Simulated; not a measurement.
Scan of CH₂, singlet (an excited state: the ground state is a triplet): symmetric bend, bond length relaxed. Scanned: H-C-H angle. Other coordinates (C-H bond length) were minimised at PBE0/def2-TZVP.

Method: full CI/def2-SVP, frozen core.

Scanned values (°): 172.25, 162.76, 157.17, 148.27, 140.53, 132.68, 122.72, 116.07, 108.95, 100.83, 91.71, 84.07, 75.40, 68.73, 60.

### Question
At which scan points does the profile have its minima and maxima, and how high do they lie?

### Answer
Lower than their neighbours: 100.83° (0.0 kcal/mol). Higher than their neighbours: 172.25° (28.7 kcal/mol, end of the scan), 60° (28.1 kcal/mol, end of the scan). The whole profile spans 28.7 kcal/mol.

The scan ran from 180.0 to 60.0; beyond the range shown the relaxed coordinates jump or full CI changes its symmetry label.
